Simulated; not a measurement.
System: 1T (CdI2-type) TiTe₂. Method: rVV10 (PAW).

**Question.** Estimate the interlayer binding energy, layer repeat distance and gap between the layers that the calculation returns.

**Answer.** 
interlayer binding energy: 29.1 meV/Å²
layer repeat distance: 6.615 Å
gap between the layers: 3.174 Å

Spin–orbit coupling is not included.

The result took roughly 4 core-minutes.

The program is a first-principles code.
